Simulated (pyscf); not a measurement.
# Four-centre exchange: O=Nb(F)(F)–F (SMILES [O]=[Nb]([F])([F])[F]) + H₂ (SMILES [H][H]) -> O=NbH(F)–F (SMILES [O]=[NbH]([F])[F]) + HF (SMILES F)

Gas phase, singlet surface, charge 0. Bonds broken: Nb2–F3, H6–H7. Bonds formed: Nb2–H6, F3–H7. Optimised with ωB97X-D3(BJ)/def2-SVP in PySCF.

Transition state (Å):

```xyz
7

O     -0.7460     0.3898     1.0857
Nb    -1.2901     0.5086    -0.4873
F     -0.1818    -1.0800    -1.4715
F     -1.9706     2.2238    -0.7013
F     -2.7623    -0.6073    -0.7391
H      0.2775     0.9760    -1.4785
H      0.3243    -0.1379    -1.6405
```

One imaginary mode, 563i cm⁻¹; descent along it reached the two sides named, in the forms told below.

```csv
bond,change,reactant side (Å),saddle,product side
Nb2–F3,breaks,1.864,2.173,2.364
H6–H7,breaks,0.761,1.127,2.127
Nb2–H6,forms,2.9,1.913,1.792
F3–H7,forms,2.571,1.083,0.934
```

Electronic energies relative to the separated reactants (kJ/mol):

| level | barrier | reaction energy | reverse barrier |
|---|---|---|---|
| ωB97X-D3(BJ)/def2-TZVP | 150.0 | +167.3 | -17.3 |
| PBE/def2-TZVP | 139.8 | +171.1 | -31.3 |
| r²SCAN/def2-TZVP | 144.1 | +179.9 | -35.8 |
| B3LYP-D3(BJ)/def2-TZVP | 151.4 | +167.7 | -16.3 |
| PBE0-D3(BJ)/def2-TZVP | 141.0 | +160.9 | -19.9 |
| M06-2X/def2-TZVP | 146.3 | +158.8 | -12.5 |
| ωB97M-D3(BJ)/def2-TZVP | 149.4 | +160.2 | -10.8 |

With ωB97M-D3(BJ)/def2-TZVP energies and thermal terms (ideal gas, 1 atm, RRHO with modes under 100 cm⁻¹ raised to 100, one conformer, R ln 2 for chiral ones without a mode under 150 cm⁻¹), in kJ/mol:

| T (K) | ΔH‡ | ΔG‡ | ΔH | ΔG |
|---|---|---|---|---|
| 298 | 153.9 | 187.6 | +167.9 | +158.5 |
| 600 | 149.6 | 223.6 | +165.5 | +150.1 |
| 900 | 148.4 | 261.0 | +163.8 | +142.7 |
| 1200 | 148.9 | 298.4 | +162.8 | +135.9 |

On the product side the descent ends in an adduct with a F–Nb contact, 31.0 kJ/mol under the separated species and 13.7 kJ/mol under the saddle at ωB97X-D3(BJ)/def2-TZVP. At all seven levels the saddle lies under the separated products, which points to a path from their complex (located at ωB97X-D3(BJ) alone), and parting the products costs more than the saddle. What is counted as broken (F–Nb) persists as a longer contact in the product adduct; parting that adduct is a step of its own. At the saddle there is also a short H–Nb contact that neither side keeps. One saddle was located; it need not be the lowest between these sides. Elements past Kr carry the def2 core potentials, without spin-orbit coupling.
